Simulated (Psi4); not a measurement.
**C3H3N (E-propargylimine): levels of theory compared**

We compute a comparison of 3 runs (HF/STO-3G, HF/3-21G, B3LYP/6-31G*) of C3H3N (E-propargylimine). 

The results are computed with Psi4 1.11.

**1. The structure to begin with**

The species is C3H3N (7 atoms), meant as a singlet with charge 0. SMILES: `[H]/N=C/C#C`. One bond was lengthened or shortened from a relaxed shape.

Bond lengths: N2–C3 1.269 Å, C3–C4 1.429 Å, C4–C5 1.201 Å, H1–N2 1.019 Å, C3–H6 1.096 Å, C5–H7 1.224 Å. Angles: N2–C3–C4 121.8°, C3–C4–C5 176.6°, N2–C3–H6 123.7°, C4–C3–H6 114.5°, H1–N2–C3 110.0°, C4–C5–H7 178.7°.

**2. A single-point energy at HF/STO-3G (run 1)**

job.json reads:

```json
{
  "schema_name": "qcschema_input",
  "schema_version": 1,
  "molecule": {
    "schema_name": "qcschema_molecule",
    "schema_version": 2,
    "symbols": ["H", "N", "C", "C", "C", "H", "H"],
    "geometry": [1.75960903, -4.00546538, 2.42721337, 0.36346047, -3.08800335, 1.46808287, 1.10746455, -0.89883122, 0.83406086, -0.48045342, 0.80014595, -0.53714331, -1.71374538, 2.31975031, -1.68777865, 2.98704284, -0.14913908, 1.27659692, -3.00935106, 3.83535035, -2.86200911],
    "molecular_charge": 0,
    "molecular_multiplicity": 1,
    "fix_symmetry": "c1"
  },
  "driver": "energy",
  "model": {
    "method": "hf",
    "basis": "STO-3G"
  },
  "keywords": {
    "puream": true,
    "e_convergence": 1e-09,
    "d_convergence": 1e-08,
    "scf_type": "pk",
    "scf_properties": ["QUADRUPOLE", "LOWDIN_CHARGES", "WIBERG_LOWDIN_INDICES"]
  }
}
```

Run with:

```console
$ psi4 --qcschema job.json -n 1 --memory 2200MB
```

stdout:

```text
[...]
  Running in c1 symmetry.
[...]
  Nuclear repulsion =   89.902363231113895
[...]
  Multiplicity = 1
[...]
  Nalpha       = 14
  Nbeta        = 14
[...]
    Number of basis functions: 23
[...]
   @RHF iter   1:  -167.46572331582584   -2.56519e+00   1.31072e-02 ADIIS/DIIS
[...]
   @RHF iter  12:  -167.53082101697842   -3.97904e-13   4.11467e-09 DIIS
[...]
    Orbital Energies [Eh]
    ---------------------
    Doubly Occupied:
       1A    -15.351261     2A    -11.113566     3A    -11.007319
       4A    -11.004395     5A     -1.179050     6A     -0.967794
       7A     -0.819971     8A     -0.656577     9A     -0.618418
      10A     -0.560205    11A     -0.448269    12A     -0.374151
      13A     -0.340039    14A     -0.313986
[...]
  @RHF Final Energy:  -167.53082101697842
   => Energetics <=
    Nuclear Repulsion Energy =             89.9023632311138954
    One-Electron Energy =                -405.3563658370342182
    Two-Electron Energy =                 147.9231815889419011
    Total Energy =                       -167.5308210169784218
[...]
 Multipole Moments:
 ------------------------------------------------------------------------------------
     Multipole            Electronic (a.u.)      Nuclear  (a.u.)        Total (a.u.)
 ------------------------------------------------------------------------------------
 L = 1.  Multiply by 2.5417464519 to convert [e a0] to [Debye]
 Dipole X            :         -0.4846303            1.0351362            0.5505059
 Dipole Y            :          0.1127620            0.3204947            0.4332567
 Dipole Z            :         -0.2449130            0.2831339            0.0382209
 Magnitude           :                                                    0.7015903
 L = 2.  Multiply by 1.3450342976 to convert [e a0^2] to [Debye ang]
 Quadrupole XX       :        -62.2106499           48.2242330          -13.9864170
 Quadrupole XY       :         56.5167628          -59.7004499           -3.1836871
[...]
```

The result, in JSON:

```text
{
 "driver": "energy",
 "model": {
  "method": "hf",
  "basis": "STO-3G"
 },
 "success": true,
 "return_result": -167.53082101697842,
 "properties": {
  "calcinfo_nbasis": 23,
  "calcinfo_nmo": 23,
  "calcinfo_nalpha": 14,
  "calcinfo_nbeta": 14,
  "calcinfo_natom": 7,
  "nuclear_repulsion_energy": 89.9023632311139,
  "return_energy": -167.53082101697842,
  "scf_one_electron_energy": -405.3563658370342,
  "scf_two_electron_energy": 147.9231815889419,
  "scf_dipole_moment": [0.5505058784403798, 0.4332567190320913, 0.03822088600322293],
  "scf_total_energy": -167.53082101697842,
  "scf_iterations": 12
 }
}
```

Wall time 1.6 s (1 thread of Intel Xeon 6975P-C (Granite Rapids), shared host); peak memory 0.18 GiB.

**3. The energy at HF/3-21G (run 2)**

input.json reads:

```json
{
  "schema_name": "qcschema_input",
  "schema_version": 1,
  "molecule": {
    "schema_name": "qcschema_molecule",
    "schema_version": 2,
    "symbols": ["H", "N", "C", "C", "C", "H", "H"],
    "geometry": [1.75960903, -4.00546538, 2.42721337, 0.36346047, -3.08800335, 1.46808287, 1.10746455, -0.89883122, 0.83406086, -0.48045342, 0.80014595, -0.53714331, -1.71374538, 2.31975031, -1.68777865, 2.98704284, -0.14913908, 1.27659692, -3.00935106, 3.83535035, -2.86200911],
    "molecular_charge": 0,
    "molecular_multiplicity": 1,
    "fix_symmetry": "c1"
  },
  "driver": "energy",
  "model": {
    "method": "hf",
    "basis": "3-21G"
  },
  "keywords": {
    "puream": true,
    "e_convergence": 1e-09,
    "d_convergence": 1e-08,
    "scf_type": "pk",
    "scf_properties": ["WIBERG_LOWDIN_INDICES", "MAYER_INDICES", "LOWDIN_CHARGES"]
  }
}
```

Run with:

```console
$ psi4 --qcschema input.json -n 1 --memory 2200MB
```

stdout:

```text
[...]
  Running in c1 symmetry.
[...]
  Nuclear repulsion =   89.902363231113895
[...]
  Multiplicity = 1
[...]
  Nalpha       = 14
  Nbeta        = 14
[...]
    Number of basis functions: 42
[...]
   @RHF iter   1:  -168.66713750020460   -9.97102e-01   7.69278e-03 ADIIS/DIIS
[...]
   @RHF iter  13:  -168.72901982201461   -3.01270e-12   6.64701e-09 DIIS
[...]
    Orbital Energies [Eh]
    ---------------------
    Doubly Occupied:
       1A    -15.500790     2A    -11.255663     3A    -11.206764
       4A    -11.192301     5A     -1.242442     6A     -1.046924
       7A     -0.888845     8A     -0.711698     9A     -0.679565
      10A     -0.635194    11A     -0.504318    12A     -0.436713
      13A     -0.407861    14A     -0.382045
[...]
  @RHF Final Energy:  -168.72901982201461
   => Energetics <=
    Nuclear Repulsion Energy =             89.9023632311138954
    One-Electron Energy =                -405.0805210343839349
    Two-Electron Energy =                 146.4491379812554328
    Total Energy =                       -168.7290198220146067
[...]
 Multipole Moments:
 ------------------------------------------------------------------------------------
     Multipole            Electronic (a.u.)      Nuclear  (a.u.)        Total (a.u.)
 ------------------------------------------------------------------------------------
 L = 1.  Multiply by 2.5417464519 to convert [e a0] to [Debye]
 Dipole X            :         -0.3522166            1.0351362            0.6829195
 Dipole Y            :          0.1935986            0.3204947            0.5140933
 Dipole Z            :         -0.2257348            0.2831339            0.0573991
 Magnitude           :                                                    0.8567180
[...]
```

The result, in JSON:

```text
{
 "driver": "energy",
 "model": {
  "method": "hf",
  "basis": "3-21G"
 },
 "success": true,
 "return_result": -168.7290198220146,
 "properties": {
  "calcinfo_nbasis": 42,
  "calcinfo_nmo": 42,
  "calcinfo_nalpha": 14,
  "calcinfo_nbeta": 14,
  "calcinfo_natom": 7,
  "nuclear_repulsion_energy": 89.9023632311139,
  "return_energy": -168.7290198220146,
  "scf_one_electron_energy": -405.08052103438393,
  "scf_two_electron_energy": 146.44913798125543,
  "scf_dipole_moment": [0.6829195380861894, 0.5140932887305332, 0.05739914356394982],
  "scf_total_energy": -168.7290198220146,
  "scf_iterations": 13
 }
}
```

Run time: 1.6 s. Hardware: 1 thread of Intel Xeon 6975P-C (Granite Rapids), shared host; peak memory 0.18 GiB.

**4. Energy and forces at B3LYP/6-31G(d) (spherical functions) (run 3)**

c3h3n.xyz reads:

```xyz
7
C3H3N
H      0.931145    -2.119601     1.284426
N      0.192335    -1.634101     0.776876
C      0.586045    -0.475641     0.441366
C     -0.254245     0.423419    -0.284244
C     -0.906875     1.227559    -0.893134
H      1.580675    -0.078921     0.675546
H     -1.592480     2.029580    -1.514510
```

c3h3n.py reads:

```python
import psi4

psi4.set_memory('2200 MB')
psi4.set_num_threads(1)
psi4.set_output_file('psi4.out', False)

with open('c3h3n.xyz') as f:
    atoms = ''.join(f.readlines()[2:])
m = psi4.geometry('0 1\n' + atoms + 'symmetry c1')

options = {'basis': '6-31G*', 'reference': 'rks', 'puream': True, 'e_convergence': 1e-09, 'd_convergence': 1e-08, 'scf_type': 'pk', 'dft_radial_points': 99, 'dft_spherical_points': 590}
psi4.set_options(options)

energy_value, wavefunction = psi4.gradient("B3LYP", molecule=m, return_wfn=True)
psi4.oeprop(wavefunction, "LOWDIN_CHARGES", "MAYER_INDICES", "DIPOLE", title="B3LYP")
print('gradient / Eh bohr^-1')
print(energy_value.np.round(6))
print(f'energy = {wavefunction.energy():.10f} Eh')
```

Run with:

```console
$ python c3h3n.py
```

psi4.out:

```text
[...]
  Running in c1 symmetry.
[...]
  Nuclear repulsion =   89.902363189532849
[...]
  Multiplicity = 1
[...]
  Nalpha       = 14
  Nbeta        = 14
[...]
    Number of basis functions: 62
[...]
   @RKS iter   1:  -170.49811907008973   -3.93244e-01   1.10473e-02 ADIIS/DIIS
[...]
   @RKS iter  11:  -170.75265736388465   -1.62572e-11   9.55912e-09 DIIS
[...]
    Orbital Energies [Eh]
    ---------------------
    Doubly Occupied:
       1A    -14.330024     2A    -10.251512     3A    -10.207042
       4A    -10.192804     5A     -0.919316     6A     -0.764587
       7A     -0.656565     8A     -0.521719     9A     -0.504494
      10A     -0.458396    11A     -0.367869    12A     -0.289209
      13A     -0.275523    14A     -0.274815
[...]
  @RKS Final Energy:  -170.75265736388465
   => Energetics <=
    Nuclear Repulsion Energy =             89.9023631895328492
    One-Electron Energy =                -407.2058381941178595
    Two-Electron Energy =                 166.1163860065832409
    DFT Exchange-Correlation Energy =     -19.5655683658828465
    Empirical Dispersion Energy =           0.0000000000000000
    VV10 Nonlocal Energy =                  0.0000000000000000
    Total Energy =                       -170.7526573638846514
[...]
  -Total Gradient:
     Atom            X                  Y                   Z
    ------   -----------------  -----------------  -----------------
       1       -0.003167168038     0.001938982936    -0.002115298742
       2        0.007852251070     0.012246376413    -0.002048579792
       3       -0.005503403787    -0.009314397464     0.001747858895
       4       -0.007201563496     0.008415346762    -0.006520746056
       5        0.055145865163    -0.065409512503     0.050363528076
       6       -0.001926069953    -0.001043093354    -0.000336169162
       7       -0.045199194824     0.053167769140    -0.041090931836
[...]
 Multipole Moments:
 ------------------------------------------------------------------------------------
     Multipole            Electronic (a.u.)      Nuclear  (a.u.)        Total (a.u.)
 ------------------------------------------------------------------------------------
 L = 1.  Multiply by 2.5417464519 to convert [e a0] to [Debye]
 Dipole X            :         -0.4978527            1.0351362            0.5372835
 Dipole Y            :          0.2041580            0.3204947            0.5246527
 Dipole Z            :         -0.2893677            0.2831339           -0.0062338
 Magnitude           :                                                    0.7509812
[...]
```

On the terminal:

```text
gradient / Eh bohr^-1
[[-0.003167  0.001939 -0.002115]
 [ 0.007852  0.012246 -0.002049]
 [-0.005503 -0.009314  0.001748]
 [-0.007202  0.008415 -0.006521]
 [ 0.055146 -0.06541   0.050364]
 [-0.001926 -0.001043 -0.000336]
 [-0.045199  0.053168 -0.041091]]
energy = -170.7526573639 Eh
```

It took 11 s on 1 thread of Intel Xeon 6975P-C (Granite Rapids), shared host; peak memory 0.85 GiB.

**5. The series**

| run | level | task | integration grid | energy (Eh) | dipole moment (D) | HOMO energy (eV) | LUMO energy (eV) | wall time |
| --- | --- | --- | --- | --- | --- | --- | --- | --- |
| 1 | HF/STO-3G | energy | – | -167.530821 | 1.78 | -8.54 | 6.53 | 1.6 s |
| 2 | HF/3-21G | energy | – | -168.729020 | 2.18 | -10.40 | 3.17 | 1.6 s |
| 3 | B3LYP/6-31G* (spherical functions) | gradient | 99 radial × 590 angular | -170.752657 | 1.91 | -7.48 | -1.20 | 11 s |

**6. Outcome**

```
                       quantity          value
            run 3: total energy  -170.75266 Eh
           run 3: dipole moment         1.91 D
             run 3: HOMO energy       -7.48 eV
             run 3: LUMO energy       -1.20 eV
           run 3: HOMO–LUMO gap        6.28 eV
run 3: largest force on an atom     5.105 eV/Å
```

**Reading.** The dipole moment (its size) runs from 1.78 D (HF/STO-3G) to 2.18 D (HF/3-21G). The HOMO–LUMO gap runs from 6.28 eV (B3LYP/6-31G*) to 15.07 eV (HF/STO-3G). The two ends differ in method and basis. In run 1 the basis is minimal, so the values are rough. All runs together took 15 s, the longest 11 s.
